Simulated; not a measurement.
A set of cells, compared by their volume per atom.

Cell A: C3N2 (Im-3), 30 atoms in the cell; this is a cubic molecular crystal of tetracyanoethylene, C2(CN)4, k-point mesh 5×5×5 on the run's own vectors.
```xyz
30
Lattice="-4.8551 4.8551 4.8551 4.8551 -4.8551 4.8551 4.8551 4.8551 -4.8551" Properties=species:S:1:pos:R:3 pbc="T T T"
N     -2.0966     2.6879     4.8551
C     -1.4441     3.6497     4.8551
C      4.1669     0.0000     0.0000
C      3.4110     1.2054     0.0000
N      2.7585     2.1672     0.0000
C      5.5433     0.0000     0.0000
C      1.4441     3.6497     4.8551
N      2.0966     2.6879     4.8551
C      6.2992     1.2054     0.0000
N      6.9517     2.1672     0.0000
N      4.8551    -2.0966     2.6879
C      4.8551    -1.4441     3.6497
C      0.0000     4.1669     0.0000
C      0.0000     3.4110     1.2054
N      0.0000     2.7585     2.1672
C      4.8551     0.6882     4.8551
C      4.8551     1.4441     3.6497
N      4.8551     2.0966     2.6879
C      0.0000     6.2992     1.2054
N      0.0000     6.9517     2.1672
N      2.6879     4.8551    -2.0966
C      3.6497     4.8551    -1.4441
C      0.0000     0.0000     4.1669
C      1.2054     0.0000     3.4110
N      2.1672     0.0000     2.7585
C      4.8551     4.8551     0.6882
C      3.6497     4.8551     1.4441
N      2.6879     4.8551     2.0966
C      1.2054     0.0000     6.2992
N      2.1672     0.0000     6.9517
```

Cell B: C3N2 (P2₁/c), 20 atoms in the cell; this is a monoclinic molecular crystal of the same molecule, tetracyanoethylene, k-point mesh 6×5×5 on the run's own vectors.
```
CELL_PARAMETERS angstrom
      0.00000     6.09645     0.00000
     -7.12538     0.00000     0.05896
      0.89138     0.00000     7.18791
ATOMIC_POSITIONS crystal
  N  0.14808 0.35097 0.84156
  C  0.12131 0.20399 0.89313
  C  0.09222 0.02218 0.95241
  C  0.26245 0.88815 0.90802
  N  0.40454 0.78173 0.87088
  C  0.90778 0.97782 0.04759
  C  0.73755 0.11185 0.09198
  N  0.59546 0.21827 0.12912
  C  0.87869 0.79601 0.10687
  N  0.85192 0.64903 0.15844
  N  0.64808 0.14903 0.65844
  C  0.62131 0.29601 0.60687
  C  0.59222 0.47782 0.54759
  C  0.76245 0.61185 0.59198
  N  0.90454 0.71827 0.62912
  C  0.40778 0.52218 0.45241
  C  0.23755 0.38815 0.40802
  N  0.09546 0.28173 0.37088
  C  0.37869 0.70399 0.39313
  N  0.35192 0.85097 0.34156
```

Computed with an electronic-structure code (plane waves, PAW), the program's default PAW set. Each column's cells are at rest at that level. No structure search was made; lower ones may exist. Larger cells are relaxed from a start prepared with the learned potential CHGNet, on a coarser mesh till forces fall under 0.03 eV/Å, which some starts already meet. The meshes named are those of the closing points.

Values (Å³):

| system | PBE+D3(BJ) | r2SCAN+D4 (own geometry) |
|---|---|---|
| A | 15.26 | 14.62 |
| B | 15.63 | 15.00 |

With PBE+D3(BJ) the value of B exceeds that of A by 0.37 Å³. With r2SCAN+D4 (own geometry) the value of B exceeds that of A by 0.38 Å³.

The program is a quantum-chemistry and plane-wave code.
